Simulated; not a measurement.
PbCl₂ (Pnma, No. 62) was calculated with r²SCAN-D4 (PAW).

Run with plane-wave cutoff 560 eV, 8×6×4 k mesh (along the axes of the cell as run), Fermi–Dirac smearing 0.01 eV, scalar-relativistic PAW data made under PBE.

Energies at three volumes about the minimum:

```tsv
V (Å³/atom)	E − E_lowest (meV/atom)
25.757	0.87
26.283	0.00
26.808	0.46
```

Q: Fit a parabola by hand: where is the minimum, and what is the bulk modulus?

A: Slopes: (0.00 − 0.87)/(26.283 − 25.757) = -1.654 and (0.46 − 0.00)/(26.808 − 26.283) = 0.876 meV/Å³. Curvature E″ = 2 × (0.876 − (-1.654))/(26.808 − 25.757) = 4.814 meV/Å⁶. From the middle of the first interval, the slope vanishes at V0 = 26.0200 − (-1.654)/4.814 = 26.364 Å³/atom. B = V0 E″ = 26.364 × 4.814 meV/Å³ × 0.1602 GPa per meV/Å³ = 20.3 GPa. The full Birch–Murnaghan fit to all volumes gives V0 = 26.320 Å³/atom and B0 = 19.9 GPa.

Shape and atoms are relaxed at each volume.

Note: the bulk modulus comes from volumes at which shape and atoms were relaxed.
